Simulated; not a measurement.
Reaction: CH2O (SMILES O=C) + H+ → CH3O+ (SMILES C=[OH+])
Each species at its own B3LYP-D3(BJ)/def2-TZVP minimum.

Total energies in hartree. UHF or UKS for unpaired electrons; spin-orbit terms are left out. Cores are frozen in correlated methods. No relativity.

```tsv
species	HF/cc-pVTZ	CCSD(T)/cc-pVTZ	HF/cc-pVQZ	CCSD(T)/cc-pVQZ	CCSDT(Q)/cc-pVTZ
1: CH2O (formaldehyde, SMILES O=C)	-113.91209	-114.33369	-113.92111	-114.36890	-114.33486
2: CH3O+ (SMILES C=[OH+])	-114.20827	-114.62005	-114.21666	-114.65316	-114.62105
```

**Question.** Work out the proton affinity (enthalpy at 298 K, B3LYP-D3(BJ) rigid-rotor harmonic-oscillator terms), positive where energy is released in kJ/mol: take Hartree-Fock from cc-pVQZ, extrapolate the CCSD(T) correlation energy as X^-3 (X = 3, 4), and add CCSDT(Q) - CCSD(T) in cc-pVTZ. The further terms named in the bracket sum to -0.01161 hartree. 1 hartree = 2625.5 kJ/mol.

**Answer.** 
Species 1: correlation (64·(-0.44779) - 27·(-0.42160))/37 = -0.46690; step -0.00117; E1 = -113.92111 + (-0.46690) + (-0.00117) = -114.38918
H+ has no electrons: E = 0
Species 2: correlation (64·(-0.43650) - 27·(-0.41178))/37 = -0.45454; step -0.00100; E2 = -114.21666 + (-0.45454) + (-0.00100) = -114.67220
+1·E1 -1·E2 -0.01161 = 0.27141 hartree = 712.6 kJ/mol.
